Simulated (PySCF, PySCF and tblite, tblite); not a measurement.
# C₄H₉F: conformers and averaged spectra

Which conformers does C₄H₉F (`CCCCF`) populate, and what do their averaged NMR parameters look like?

Computed with tblite 0.8.0 (tight binding) and PySCF 2.14.0 (DFT, with response routines of our own); each step states its level. Atoms count from 0 throughout.

### Step 1. The molecule as given

14 atoms, charge 0, multiplicity 1; geometry from: MMFF94s geometry.

Bonds of the start (Å): C0–C1 1.53, C0–H5 1.08, C0–H6 1.10, C0–H7 1.09, C1–C2 1.52, C1–H8 1.08, C1–H9 1.11, C2–C3 1.53, C2–H10 1.09, C2–H11 1.10, C3–F4 1.37, C3–H12 1.08, C3–H13 1.09.

### Step 2. GFN2-xTB relaxation, conformer 1

The job: settings as JSON, then the geometry in Å.

```
{"job": {"xc": "GFN2-xTB", "basis": "xTB", "kind": "relax"}, "charge": 0, "multiplicity": 1}
C      1.911900    -0.355300    -0.113900
C      0.606100     0.424900     0.087700
C     -0.602600    -0.432500    -0.245700
C     -1.904700     0.350200    -0.051200
F     -2.029300     0.662100     1.279800
H      2.759700     0.272900     0.137300
H      2.007500    -0.664100    -1.160100
H      1.940500    -1.240200     0.524400
H      0.631100     1.319200    -0.524100
H      0.550700     0.747300     1.146300
H     -0.625500    -1.323000     0.385800
H     -0.554700    -0.765700    -1.289500
H     -1.926700     1.270500    -0.614000
H     -2.764600    -0.266700    -0.324200
```

On the command line:

```console
$ OMP_NUM_THREADS=1 python ens_run.py task.json out
```

One launch serves the whole session.

What it wrote:

```text
step      E/eV     max force
  0    -486.75477    0.924
  1    -486.77405    0.159
  2    -486.77627    0.136
  3    -486.77896    0.093
  4    -486.77968    0.075
  5    -486.78054    0.048
  6    -486.78080    0.042
  7    -486.78099    0.033
  8    -486.78099    0.033
  9    -486.78107    0.025
 10    -486.78124    0.020
 11    -486.78129    0.022
 12    -486.78138    0.020
 13    -486.78142    0.016
 14    -486.78147    0.015
 15    -486.78151    0.014
 16    -486.78154    0.010
 17    -486.78155    0.010
 18    -486.78156    0.010
 19    -486.78157    0.009
 20    -486.78159    0.012
 21    -486.78162    0.015
 22    -486.78165    0.015
 23    -486.78169    0.017
 24    -486.78173    0.017
 25    -486.78177    0.017
 26    -486.78181    0.018
 27    -486.78184    0.013
 28    -486.78186    0.013
 29    -486.78188    0.012
 30    -486.78190    0.011
 31    -486.78192    0.011
 32    -486.78193    0.010
 33    -486.78195    0.009
 34    -486.78196    0.008
 35    -486.78197    0.005
 36    -486.78197    0.005
 37    -486.78198    0.006
 38    -486.78198    0.005
 39    -486.78198    0.004
 40    -486.78199    0.004
 41    -486.78199    0.004
 42    -486.78199    0.005
 43    -486.78199    0.005
 44    -486.78200    0.005
 45    -486.78200    0.005
 46    -486.78200    0.005
 47    -486.78201    0.005
 48    -486.78201    0.006
 49    -486.78202    0.006
 50    -486.78202    0.005
 51    -486.78202    0.005
 52    -486.78203    0.006
 53    -486.78203    0.007
 54    -486.78204    0.008
 55    -486.78205    0.007
 56    -486.78205    0.005
 57    -486.78205    0.005
 58    -486.78206    0.004
```

Gain 0.027 eV; displacement 0.03 Å root mean square.

**GFN2-xTB relaxation, conformer 2**

The job: settings as JSON, then the geometry in Å.

```
{"job": {"xc": "GFN2-xTB", "basis": "xTB", "kind": "relax"}, "charge": 0, "multiplicity": 1}
C      1.946000     0.153800     0.006800
C      0.494300     0.605700    -0.214700
C     -0.466900    -0.562400    -0.026500
C     -1.914800    -0.112700    -0.249600
F     -2.726900    -1.199800    -0.063400
H      2.074700    -0.242600     1.014700
H      2.619700     1.006200    -0.126200
H      2.224700    -0.614900    -0.706900
H      0.403400     1.020700    -1.210200
H      0.256200     1.398300     0.511900
H     -0.380400    -0.993500     0.971100
H     -0.244000    -1.368000    -0.733200
H     -2.217700     0.645100     0.492700
H     -2.069000     0.263800    -1.255300
```

What it wrote:

```text
step      E/eV     max force
  0    -486.75651    0.793
  1    -486.77231    0.216
  2    -486.77490    0.172
  3    -486.77819    0.088
  4    -486.77907    0.073
  5    -486.78014    0.054
  6    -486.78050    0.044
  7    -486.78067    0.026
  8    -486.78067    0.026
  9    -486.78072    0.023
 10    -486.78081    0.016
 11    -486.78082    0.014
 12    -486.78085    0.009
 13    -486.78086    0.008
 14    -486.78087    0.008
 15    -486.78088    0.007
 16    -486.78089    0.006
 17    -486.78089    0.005
 18    -486.78089    0.006
 19    -486.78090    0.006
 20    -486.78090    0.005
 21    -486.78091    0.004
```

Gain 0.024 eV; displacement 0.02 Å root mean square.

GFN2-xTB relaxation, conformer 3:

The job: settings as JSON, then the geometry in Å.

```
{"job": {"xc": "GFN2-xTB", "basis": "xTB", "kind": "relax"}, "charge": 0, "multiplicity": 1}
C     -1.517600     0.505700    -0.297800
C     -0.750200    -0.702800     0.167400
C      0.764800    -0.609200    -0.083000
C      1.437100     0.511300     0.686400
F      2.773600     0.444100     0.454300
H     -1.348800     0.702700    -1.361100
H     -1.256900     1.407200     0.267200
H     -2.593600     0.345600    -0.158800
H     -1.125700    -1.596600    -0.340000
H     -0.930700    -0.863400     1.251600
H      0.941000    -0.464300    -1.158700
H      1.226900    -1.562000     0.177000
H      1.084300     1.495700     0.401800
H      1.295300     0.385400     1.769700
```

What it wrote:

```text
step      E/eV     max force
  0    -486.72859    0.908
  1    -486.75668    0.226
  2    -486.75958    0.140
  3    -486.76210    0.122
  4    -486.76318    0.105
  5    -486.76409    0.063
  6    -486.76435    0.036
  7    -486.76435    0.036
  8    -486.76443    0.031
  9    -486.76465    0.026
 10    -486.76470    0.025
 11    -486.76483    0.028
 12    -486.76493    0.029
 13    -486.76507    0.032
 14    -486.76519    0.029
 15    -486.76531    0.031
 16    -486.76540    0.032
 17    -486.76548    0.027
 18    -486.76556    0.022
 19    -486.76562    0.018
 20    -486.76568    0.018
 21    -486.76571    0.013
 22    -486.76574    0.011
 23    -486.76575    0.008
 24    -486.76576    0.009
 25    -486.76577    0.008
 26    -486.76578    0.009
 27    -486.76579    0.009
 28    -486.76581    0.009
 29    -486.76582    0.009
 30    -486.76583    0.009
 31    -486.76585    0.010
 32    -486.76587    0.009
 33    -486.76588    0.010
 34    -486.76590    0.010
 35    -486.76592    0.012
 36    -486.76593    0.011
 37    -486.76595    0.009
 38    -486.76596    0.007
 39    -486.76597    0.007
 40    -486.76597    0.006
 41    -486.76598    0.005
 42    -486.76598    0.005
 43    -486.76598    0.004
 44    -486.76599    0.004
```

Relaxing gained 0.037 eV and moved the atoms by 0.03 Å on average (rms).

### Step 3. GFN2-xTB relaxation, conformer 4

The job: settings as JSON, then the geometry in Å.

```
{"job": {"xc": "GFN2-xTB", "basis": "xTB", "kind": "relax"}, "charge": 0, "multiplicity": 1}
C      1.424100     0.103400    -0.706200
C      0.825700    -0.204600     0.652900
C     -0.630500    -0.633000     0.617800
C     -1.575400     0.484400     0.146400
F     -1.463300     1.535700     1.004900
H      1.278700    -0.735900    -1.395400
H      2.488800     0.310100    -0.621500
H      0.954700     0.996000    -1.142800
H      0.956200     0.656700     1.321000
H      1.406200    -1.027000     1.113500
H     -0.938600    -0.936400     1.623500
H     -0.760900    -1.506300    -0.034900
H     -1.356200     0.819500    -0.849000
H     -2.610100     0.136900     0.180500
```

What it wrote:

```text
step      E/eV     max force
  0    -486.71325    1.106
  1    -486.74135    0.190
  2    -486.74417    0.144
  3    -486.74722    0.123
  4    -486.74849    0.094
  5    -486.74950    0.066
  6    -486.74994    0.064
  7    -486.75031    0.064
  8    -486.75061    0.048
  9    -486.75085    0.043
 10    -486.75099    0.026
 11    -486.75099    0.026
 12    -486.75104    0.021
 13    -486.75119    0.022
 14    -486.75123    0.023
 15    -486.75133    0.021
 16    -486.75139    0.022
 17    -486.75148    0.024
 18    -486.75156    0.030
 19    -486.75168    0.031
 20    -486.75182    0.034
 21    -486.75199    0.034
 22    -486.75216    0.034
 23    -486.75230    0.031
 24    -486.75240    0.026
 25    -486.75248    0.022
 26    -486.75256    0.024
 27    -486.75264    0.027
 28    -486.75276    0.031
 29    -486.75290    0.037
 30    -486.75304    0.029
 31    -486.75316    0.025
 32    -486.75326    0.024
 33    -486.75336    0.028
 34    -486.75348    0.034
 35    -486.75364    0.041
 36    -486.75383    0.046
 37    -486.75405    0.038
 38    -486.75427    0.041
 39    -486.75448    0.034
 40    -486.75465    0.034
 41    -486.75480    0.030
 42    -486.75491    0.023
 43    -486.75497    0.015
 44    -486.75500    0.013
 45    -486.75502    0.011
 46    -486.75505    0.012
 47    -486.75507    0.012
 48    -486.75509    0.017
 49    -486.75511    0.013
 50    -486.75514    0.013
 51    -486.75518    0.017
 52    -486.75522    0.014
 53    -486.75526    0.017
 54    -486.75531    0.018
 55    -486.75536    0.018
 56    -486.75541    0.019
 57    -486.75546    0.016
 58    -486.75550    0.018
 59    -486.75554    0.017
 60    -486.75559    0.017
 61    -486.75563    0.019
 62    -486.75567    0.020
 63    -486.75572    0.025
 64    -486.75577    0.021
 65    -486.75582    0.018
 66    -486.75587    0.018
 67    -486.75592    0.020
 68    -486.75597    0.023
 69    -486.75602    0.019
 70    -486.75606    0.010
 71    -486.75607    0.007
 72    -486.75607    0.006
 73    -486.75608    0.005
 74    -486.75608    0.006
 75    -486.75608    0.005
 76    -486.75609    0.004
 77    -486.75609    0.003
```

The energy fell by 0.043 eV, and the atoms moved 0.12 Å (root mean square).

GFN2-xTB relaxation, conformer 5:

The job: settings as JSON, then the geometry in Å.

```
{"job": {"xc": "GFN2-xTB", "basis": "xTB", "kind": "relax"}, "charge": 0, "multiplicity": 1}
C     -1.561000    -0.246700    -0.398200
C     -0.628600     0.781300     0.205700
C      0.687200     0.171900     0.754500
C      1.565400    -0.417200    -0.335100
F      1.003000    -1.569000    -0.792000
H     -2.528500     0.231200    -0.650200
H     -1.771400    -1.059400     0.296600
H     -1.154500    -0.660500    -1.315800
H     -1.135600     1.270200     1.046600
H     -0.402200     1.552100    -0.520500
H      0.438600    -0.594600     1.494600
H      1.232300     0.965300     1.264300
H      1.705800     0.263200    -1.155600
H      2.548900    -0.688200     0.082900
```

What it wrote:

```text
step      E/eV     max force
  0    -486.69546    1.069
  1    -486.72801    0.283
  2    -486.73188    0.221
  3    -486.73528    0.162
  4    -486.73676    0.112
  5    -486.73811    0.085
  6    -486.73877    0.062
  7    -486.73940    0.065
  8    -486.73999    0.074
  9    -486.74055    0.066
 10    -486.74095    0.051
 11    -486.74122    0.048
 12    -486.74145    0.037
 13    -486.74145    0.037
 14    -486.74155    0.034
 15    -486.74175    0.035
 16    -486.74186    0.036
 17    -486.74215    0.037
 18    -486.74236    0.038
 19    -486.74259    0.037
 20    -486.74282    0.045
 21    -486.74313    0.050
 22    -486.74344    0.049
 23    -486.74373    0.052
 24    -486.74401    0.052
 25    -486.74437    0.055
 26    -486.74477    0.054
 27    -486.74510    0.041
 28    -486.74529    0.030
 29    -486.74543    0.032
 30    -486.74557    0.032
 31    -486.74571    0.038
 32    -486.74581    0.031
 33    -486.74589    0.022
 34    -486.74596    0.021
 35    -486.74602    0.024
 36    -486.74607    0.021
 37    -486.74611    0.019
 38    -486.74617    0.023
 39    -486.74623    0.022
 40    -486.74629    0.023
 41    -486.74633    0.019
 42    -486.74637    0.018
 43    -486.74643    0.021
 44    -486.74649    0.020
 45    -486.74654    0.019
 46    -486.74657    0.015
 47    -486.74660    0.013
 48    -486.74663    0.012
 49    -486.74665    0.011
 50    -486.74667    0.009
 51    -486.74668    0.009
 52    -486.74670    0.012
 53    -486.74672    0.013
 54    -486.74674    0.011
 55    -486.74675    0.008
 56    -486.74676    0.007
 57    -486.74677    0.005
 58    -486.74677    0.005
 59    -486.74677    0.004
 60    -486.74678    0.004
```

Gain 0.051 eV; displacement 0.08 Å root mean square.

### Step 4. DFT optimisation, start 1: PBE0-D3(BJ)/def2-SVP

The job: settings as JSON, then the geometry in Å.

```
{"job": {"kind": "geom", "xc": "PBE0", "basis": "def2-SVP", "d3": "d3bj", "grid": 1, "maxiter": 40}, "charge": 0, "multiplicity": 1}
C      1.916305    -0.352865    -0.110420
C      0.620307     0.423607     0.082273
C     -0.603804    -0.428529    -0.249012
C     -1.902675     0.334914    -0.039337
F     -2.081741     0.627033     1.292825
H      2.773395     0.271989     0.128367
H      2.011673    -0.687190    -1.141525
H      1.938494    -1.226969     0.536500
H      0.627459     1.308168    -0.559170
H      0.545789     0.761524     1.117502
H     -0.612820    -1.316974     0.385593
H     -0.564418    -0.752765    -1.290516
H     -1.896405     1.293480    -0.568811
H     -2.772236    -0.255896    -0.345836
```

What it wrote:

```text
step      E/eV     max force
  0     -6999.05925   1.1273
  1     -6999.09874   0.2611
  2     -6999.10129   0.1534
  3     -6999.10375   0.0373
  4     -6999.10397   0.0482
  5     -6999.10406   0.0073
```

Run time: 24 s. Hardware: 1 thread of Arm Neoverse V1, shared host; peak memory 0.45 GiB.

Relaxing gained 0.045 eV and moved the atoms by 0.04 Å on average (rms).

### Step 5. DFT optimisation, start 2: PBE0-D3(BJ)/def2-SVP

The job: settings as JSON, then the geometry in Å.

```
{"job": {"kind": "geom", "xc": "PBE0", "basis": "def2-SVP", "d3": "d3bj", "grid": 1, "maxiter": 40}, "charge": 0, "multiplicity": 1}
C      1.946126     0.160764     0.007762
C      0.503120     0.601129    -0.205404
C     -0.467579    -0.563142    -0.028137
C     -1.908243    -0.123225    -0.239117
F     -2.763771    -1.187304    -0.074327
H      2.079046    -0.238024     1.010697
H      2.624748     1.000337    -0.120322
H      2.218106    -0.612933    -0.706395
H      0.393652     1.014307    -1.210600
H      0.254950     1.391440     0.506566
H     -0.369290    -0.978972     0.976793
H     -0.231959    -1.354734    -0.742460
H     -2.209107     0.635951     0.490735
H     -2.070477     0.253934    -1.254467
```

What it wrote:

```text
step      E/eV     max force
  0     -6999.03384   1.0288
  1     -6999.07364   0.1877
  2     -6999.07470   0.0197
```

Run time: 12 s. Hardware: 1 thread of Arm Neoverse V1, shared host; peak memory 0.46 GiB.

The energy fell by 0.041 eV, and the atoms moved 0.02 Å (root mean square).

### Step 6. DFT optimisation, start 3: PBE0-D3(BJ)/def2-SVP

The job: settings as JSON, then the geometry in Å.

```
{"job": {"kind": "geom", "xc": "PBE0", "basis": "def2-SVP", "d3": "d3bj", "grid": 1, "maxiter": 40}, "charge": 0, "multiplicity": 1}
C     -1.529125     0.507580    -0.297774
C     -0.745277    -0.708357     0.183792
C      0.751762    -0.610206    -0.104775
C      1.430010     0.495320     0.691653
F      2.791761     0.445610     0.500332
H     -1.338511     0.689280    -1.353097
H     -1.255540     1.398484     0.261446
H     -2.595836     0.341284    -0.167403
H     -1.131355    -1.598372    -0.317322
H     -0.899698    -0.840214     1.257121
H      0.913879    -0.431727    -1.169704
H      1.234381    -1.555668     0.152768
H      1.111396     1.491629     0.371735
H      1.261475     0.374883     1.767277
```

What it wrote:

```text
step      E/eV     max force
  0     -6999.00694   0.8347
  1     -6999.04750   0.1735
  2     -6999.04852   0.0563
  3     -6999.04860   0.0352
  4     -6999.04862   0.0046
```

Run time: 20 s. Hardware: 1 thread of Arm Neoverse V1, shared host; peak memory 0.46 GiB.

Relaxing gained 0.042 eV and moved the atoms by 0.03 Å on average (rms).

### Step 7. DFT optimisation, start 4: PBE0-D3(BJ)/def2-SVP

The job: settings as JSON, then the geometry in Å.

```
{"job": {"kind": "geom", "xc": "PBE0", "basis": "def2-SVP", "d3": "d3bj", "grid": 1, "maxiter": 40}, "charge": 0, "multiplicity": 1}
C      1.436078     0.047402    -0.732287
C      0.833755    -0.180795     0.649239
C     -0.629655    -0.625574     0.599027
C     -1.578127     0.496924     0.203270
F     -1.599814     1.471635     1.174248
H      1.359132    -0.854633    -1.336419
H      2.487268     0.310862    -0.643310
H      0.931693     0.855982    -1.255304
H      0.903739     0.735851     1.237721
H      1.412334    -0.950741     1.163841
H     -0.929204    -0.988437     1.584448
H     -0.749258    -1.440981    -0.116514
H     -1.272051     0.988740    -0.724516
H     -2.606568     0.133291     0.107128
```

What it wrote:

```text
step      E/eV     max force
  0     -6999.03871   0.9211
  1     -6999.07929   0.3086
  2     -6999.07834   0.2927
  3     -6999.08362   0.1611
  4     -6999.08386   0.0775
  5     -6999.08481   0.0446
  6     -6999.08470   0.1213
  7     -6999.08519   0.0528
  8     -6999.08560   0.0305
  9     -6999.08502   0.1034
 10     -6999.08575   0.0272
 11     -6999.08567   0.0193
```

It took 48 s on 1 thread of Arm Neoverse V1, shared host; peak memory 0.47 GiB.

Gain 0.047 eV; displacement 0.17 Å root mean square.

### Step 8. DFT optimisation, start 5: PBE0-D3(BJ)/def2-SVP

The job: settings as JSON, then the geometry in Å.

```
{"job": {"kind": "geom", "xc": "PBE0", "basis": "def2-SVP", "d3": "d3bj", "grid": 1, "maxiter": 40}, "charge": 0, "multiplicity": 1}
C     -1.579229    -0.227633    -0.393151
C     -0.627372     0.788011     0.226997
C      0.660151     0.154477     0.757272
C      1.564329    -0.407919    -0.332163
F      1.116849    -1.628500    -0.780693
H     -2.490289     0.264143    -0.726662
H     -1.846134    -0.990516     0.334710
H     -1.123368    -0.719344    -1.247511
H     -1.130519     1.288977     1.057440
H     -0.372252     1.551171    -0.512579
H      0.414651    -0.651966     1.451012
H      1.232098     0.908578     1.301464
H      1.603484     0.250762    -1.206097
H      2.576924    -0.580714     0.047794
```

What it wrote:

```text
step      E/eV     max force
  0     -6999.02693   0.9377
  1     -6999.07277   0.3544
  2     -6999.07757   0.1562
  3     -6999.07139   0.5238
  4     -6999.07937   0.0528
  5     -6999.07996   0.0546
  6     -6999.08055   0.0871
  7     -6999.08086   0.0562
  8     -6999.08131   0.0145
```

Wall time 36 s (1 thread of Arm Neoverse V1, shared host); peak memory 0.47 GiB.

Relaxing gained 0.054 eV and moved the atoms by 0.11 Å on average (rms).

(Part 1 of 4 ends here.)
